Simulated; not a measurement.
**Molecular dynamics of FH5SSi**

input.yaml

```yaml
crystal:
  periodic: [false, false, false]
  atoms:
    - { symbol: Si, position_ang: [-0.22874, 0.034728, -0.15973] }
    - { symbol: F, position_ang: [-0.164903, 0.192627, 1.769208] }
    - { symbol: H, position_ang: [1.159007, -0.496249, 0.022941] }
    - { symbol: H, position_ang: [-0.236835, 1.47686, -0.509221] }
    - { symbol: H, position_ang: [-0.696001, -0.780062, -1.330728] }
    - { symbol: S, position_ang: [-2.531059, -0.045221, 0.724022] }
    - { symbol: H, position_ang: [-2.578955, -1.393154, 0.817054] }
    - { symbol: H, position_ang: [-1.310314, 0.137672, 1.766953] }
basis:
  gaussian: { orbitals: def2-SVP }
hamiltonian:
  xc: pbe0
md:
  timestep: 0.5
  n_steps: 200
  ensemble: nve
  temperature: 100.0
  initial_velocities: maxwell_boltzmann
  seed: 4545
```

Launched with:

```bash
$ dft run input.yaml --threads 1 --pin off --max-ram 2048MiB --backend cpu --events-out ev --progress --plain --runs-dir out
```

It starts at the highest image of a converged band, a first-order saddle point between two minima.

Output, in part (one step line in 4, the closing report, with atoms numbered from 0):

```
md step     0: t =     0.00 fs  T =   100.0 K  F+E_penalty+E_count = -21492.89151974 eV  E_kin = 0.077556 eV  conserved = -21492.81396374 eV  (22 SCF iters)
md step     4: t =     2.00 fs  T =    84.5 K  F+E_penalty+E_count = -21492.87946049 eV  E_kin = 0.065570 eV  conserved = -21492.81389052 eV  (24 SCF iters)
md step     8: t =     4.00 fs  T =    57.2 K  F+E_penalty+E_count = -21492.85817732 eV  E_kin = 0.044363 eV  conserved = -21492.81381417 eV  (22 SCF iters)
md step    12: t =     6.00 fs  T =    40.1 K  F+E_penalty+E_count = -21492.84493651 eV  E_kin = 0.031105 eV  conserved = -21492.81383199 eV  (22 SCF iters)
md step    16: t =     8.00 fs  T =    31.9 K  F+E_penalty+E_count = -21492.83859530 eV  E_kin = 0.024775 eV  conserved = -21492.81382032 eV  (22 SCF iters)
md step    20: t =    10.00 fs  T =    35.5 K  F+E_penalty+E_count = -21492.84131640 eV  E_kin = 0.027512 eV  conserved = -21492.81380475 eV  (22 SCF iters)
md step    24: t =    12.00 fs  T =    53.7 K  F+E_penalty+E_count = -21492.85546820 eV  E_kin = 0.041620 eV  conserved = -21492.81384851 eV  (24 SCF iters)
md step    28: t =    14.00 fs  T =    74.8 K  F+E_penalty+E_count = -21492.87188415 eV  E_kin = 0.058019 eV  conserved = -21492.81386527 eV  (24 SCF iters)
md step    32: t =    16.00 fs  T =    94.1 K  F+E_penalty+E_count = -21492.88681267 eV  E_kin = 0.072993 eV  conserved = -21492.81381954 eV  (24 SCF iters)
md step    36: t =    18.00 fs  T =   124.1 K  F+E_penalty+E_count = -21492.91005998 eV  E_kin = 0.096273 eV  conserved = -21492.81378651 eV  (24 SCF iters)
md step    40: t =    20.00 fs  T =   173.7 K  F+E_penalty+E_count = -21492.94859515 eV  E_kin = 0.134724 eV  conserved = -21492.81387107 eV  (28 SCF iters)
md step    44: t =    22.00 fs  T =   221.8 K  F+E_penalty+E_count = -21492.98601608 eV  E_kin = 0.172003 eV  conserved = -21492.81401354 eV  (28 SCF iters)
md step    48: t =    24.00 fs  T =   250.7 K  F+E_penalty+E_count = -21493.00817257 eV  E_kin = 0.194432 eV  conserved = -21492.81374077 eV  (27 SCF iters)
md step    52: t =    26.00 fs  T =   341.4 K  F+E_penalty+E_count = -21493.07848367 eV  E_kin = 0.264792 eV  conserved = -21492.81369146 eV  (28 SCF iters)
md step    56: t =    28.00 fs  T =   500.2 K  F+E_penalty+E_count = -21493.20205851 eV  E_kin = 0.387920 eV  conserved = -21492.81413814 eV  (28 SCF iters)
md step    60: t =    30.00 fs  T =   624.5 K  F+E_penalty+E_count = -21493.29823646 eV  E_kin = 0.484341 eV  conserved = -21492.81389536 eV  (28 SCF iters)
md step    64: t =    32.00 fs  T =   769.5 K  F+E_penalty+E_count = -21493.41055975 eV  E_kin = 0.596809 eV  conserved = -21492.81375063 eV  (27 SCF iters)
md step    68: t =    34.00 fs  T =   971.0 K  F+E_penalty+E_count = -21493.56732079 eV  E_kin = 0.753090 eV  conserved = -21492.81423084 eV  (28 SCF iters)
md step    72: t =    36.00 fs  T =  1110.1 K  F+E_penalty+E_count = -21493.67515428 eV  E_kin = 0.860911 eV  conserved = -21492.81424279 eV  (28 SCF iters)
md step    76: t =    38.00 fs  T =  1179.6 K  F+E_penalty+E_count = -21493.72878032 eV  E_kin = 0.914846 eV  conserved = -21492.81393454 eV  (28 SCF iters)
md step    80: t =    40.00 fs  T =  1238.3 K  F+E_penalty+E_count = -21493.77477232 eV  E_kin = 0.960413 eV  conserved = -21492.81435886 eV  (27 SCF iters)
md step    84: t =    42.00 fs  T =  1221.7 K  F+E_penalty+E_count = -21493.76149839 eV  E_kin = 0.947532 eV  conserved = -21492.81396650 eV  (22 SCF iters)
md step    88: t =    44.00 fs  T =  1236.1 K  F+E_penalty+E_count = -21493.77238900 eV  E_kin = 0.958693 eV  conserved = -21492.81369564 eV  (26 SCF iters)
md step    92: t =    46.00 fs  T =  1358.8 K  F+E_penalty+E_count = -21493.86795169 eV  E_kin = 1.053865 eV  conserved = -21492.81408668 eV  (26 SCF iters)
md step    96: t =    48.00 fs  T =  1479.0 K  F+E_penalty+E_count = -21493.96135447 eV  E_kin = 1.147084 eV  conserved = -21492.81427047 eV  (26 SCF iters)
md step   100: t =    50.00 fs  T =  1546.6 K  F+E_penalty+E_count = -21494.01330088 eV  E_kin = 1.199497 eV  conserved = -21492.81380394 eV  (26 SCF iters)
md step   104: t =    52.00 fs  T =  1638.1 K  F+E_penalty+E_count = -21494.08477940 eV  E_kin = 1.270421 eV  conserved = -21492.81435793 eV  (26 SCF iters)
md step   108: t =    54.00 fs  T =  1645.0 K  F+E_penalty+E_count = -21494.08998747 eV  E_kin = 1.275769 eV  conserved = -21492.81421835 eV  (27 SCF iters)
md step   112: t =    56.00 fs  T =  1600.2 K  F+E_penalty+E_count = -21494.05486962 eV  E_kin = 1.241084 eV  conserved = -21492.81378547 eV  (26 SCF iters)
md step   116: t =    58.00 fs  T =  1619.4 K  F+E_penalty+E_count = -21494.06994202 eV  E_kin = 1.255919 eV  conserved = -21492.81402271 eV  (26 SCF iters)
md step   120: t =    60.00 fs  T =  1637.0 K  F+E_penalty+E_count = -21494.08384810 eV  E_kin = 1.269579 eV  conserved = -21492.81426884 eV  (26 SCF iters)
md step   124: t =    62.00 fs  T =  1598.3 K  F+E_penalty+E_count = -21494.05322054 eV  E_kin = 1.239612 eV  conserved = -21492.81360829 eV  (26 SCF iters)
md step   128: t =    64.00 fs  T =  1636.9 K  F+E_penalty+E_count = -21494.08349377 eV  E_kin = 1.269491 eV  conserved = -21492.81400279 eV  (26 SCF iters)
md step   132: t =    66.00 fs  T =  1679.7 K  F+E_penalty+E_count = -21494.11686307 eV  E_kin = 1.302737 eV  conserved = -21492.81412569 eV  (26 SCF iters)
md step   136: t =    68.00 fs  T =  1693.4 K  F+E_penalty+E_count = -21494.12705204 eV  E_kin = 1.313313 eV  conserved = -21492.81373858 eV  (26 SCF iters)
md step   140: t =    70.00 fs  T =  1775.7 K  F+E_penalty+E_count = -21494.19106599 eV  E_kin = 1.377123 eV  conserved = -21492.81394268 eV  (28 SCF iters)
md step   144: t =    72.00 fs  T =  1869.1 K  F+E_penalty+E_count = -21494.26397538 eV  E_kin = 1.449589 eV  conserved = -21492.81438640 eV  (26 SCF iters)
md step   148: t =    74.00 fs  T =  1867.4 K  F+E_penalty+E_count = -21494.26218906 eV  E_kin = 1.448280 eV  conserved = -21492.81390919 eV  (26 SCF iters)
md step   152: t =    76.00 fs  T =  1862.9 K  F+E_penalty+E_count = -21494.25894541 eV  E_kin = 1.444806 eV  conserved = -21492.81413933 eV  (26 SCF iters)
md step   156: t =    78.00 fs  T =  1815.0 K  F+E_penalty+E_count = -21494.22190810 eV  E_kin = 1.407621 eV  conserved = -21492.81428674 eV  (26 SCF iters)
md step   160: t =    80.00 fs  T =  1698.4 K  F+E_penalty+E_count = -21494.13094810 eV  E_kin = 1.317239 eV  conserved = -21492.81370892 eV  (27 SCF iters)
md step   164: t =    82.00 fs  T =  1664.6 K  F+E_penalty+E_count = -21494.10472646 eV  E_kin = 1.291021 eV  conserved = -21492.81370516 eV  (23 SCF iters)
md step   168: t =    84.00 fs  T =  1718.8 K  F+E_penalty+E_count = -21494.14719983 eV  E_kin = 1.333061 eV  conserved = -21492.81413894 eV  (27 SCF iters)
md step   172: t =    86.00 fs  T =  1757.2 K  F+E_penalty+E_count = -21494.17656622 eV  E_kin = 1.362785 eV  conserved = -21492.81378113 eV  (26 SCF iters)
md step   176: t =    88.00 fs  T =  1846.9 K  F+E_penalty+E_count = -21494.24627935 eV  E_kin = 1.432346 eV  conserved = -21492.81393363 eV  (26 SCF iters)
md step   180: t =    90.00 fs  T =  1941.8 K  F+E_penalty+E_count = -21494.32042957 eV  E_kin = 1.505990 eV  conserved = -21492.81443933 eV  (27 SCF iters)
md step   184: t =    92.00 fs  T =  1923.1 K  F+E_penalty+E_count = -21494.30546490 eV  E_kin = 1.491474 eV  conserved = -21492.81399060 eV  (26 SCF iters)
md step   188: t =    94.00 fs  T =  1896.1 K  F+E_penalty+E_count = -21494.28447301 eV  E_kin = 1.470575 eV  conserved = -21492.81389776 eV  (27 SCF iters)
md step   192: t =    96.00 fs  T =  1887.3 K  F+E_penalty+E_count = -21494.27804799 eV  E_kin = 1.463752 eV  conserved = -21492.81429607 eV  (26 SCF iters)
md step   196: t =    98.00 fs  T =  1801.9 K  F+E_penalty+E_count = -21494.21142030 eV  E_kin = 1.397484 eV  conserved = -21492.81393614 eV  (26 SCF iters)
md step   200: t =   100.00 fs  T =  1727.4 K  F+E_penalty+E_count = -21494.15337728 eV  E_kin = 1.339732 eV  conserved = -21492.81364507 eV  (22 SCF iters)
Total energy: -21494.15340480 eV, -789.8955683658 hartree
Atom 0 at     0.651564     0.120050    -0.201841 Å, force    -0.780513    -1.106902     1.661681 eV/Å
Atom 1 at     0.503855     0.051512     1.504321 Å, force     0.332284     0.443913    -2.413968 eV/Å
Atom 2 at     1.638585     1.112165    -0.713199 Å, force    -0.006604     0.067762     0.354950 eV/Å
Atom 3 at    -0.705358     0.324122    -0.820441 Å, force     0.275577     0.259569     0.292840 eV/Å
Atom 4 at     1.037139    -1.278772    -0.611217 Å, force     0.171927     0.332826     0.101768 eV/Å
Atom 5 at    -3.610583    -0.029486     0.959717 Å, force     0.848982    -0.064679     0.762888 eV/Å
Atom 6 at    -3.794275    -1.286140     1.428742 Å, force     0.068594     0.127775    -0.013908 eV/Å
Atom 7 at    -4.635964    -0.144340     0.152495 Å, force    -0.910248    -0.060264    -0.746252 eV/Å
Dipole moment:    -0.169546    -0.119853    -0.388673 e Å
```

The run went to its last step. The conserved energy stayed within 0.06 meV per atom of its start (net change 0.04 meV per atom), so the integration is sound. The kinetic energy rose, since the run started high on the potential surface and went downhill. It ends in pieces (FH3Si + H2S), so much of that is their flight and rotation, not heat. A run of 0.1 ps of so small a system gives no equilibrium averages. The orbitals stay closed-shell, which can raise the energy where a bond breaks towards radicals; this wasn't checked here.

Between its relaxed ends the band would form Si1–S6, F2–H8 and break Si1–F2, S6–H8. These pairs go: Si1–S6 2.47 → 4.42 Å, F2–H8 1.15 → 5.32 Å, Si1–F2 1.94 → 1.71 Å, S6–H8 1.62 → 1.31 Å. In the last frame they stand as before the step (other bonds may differ from the relaxed reactants and products). It ends as FH3Si + H2S. Pairs count as bonded within 1.25 times the sum of covalent radii (0.12 Å more for H–H).

Last frame:

```xyz
8
Properties=species:S:1:pos:R:3
Si 0.652 0.120 -0.202
F 0.504 0.051 1.504
H 1.639 1.112 -0.713
H -0.705 0.324 -0.820
H 1.037 -1.279 -0.611
S -3.611 -0.029 0.960
H -3.794 -1.286 1.429
H -4.636 -0.144 0.152
```

The run took 12 min on 1 thread of Arm Neoverse N1, on a shared host, peak memory 0.16 GiB.
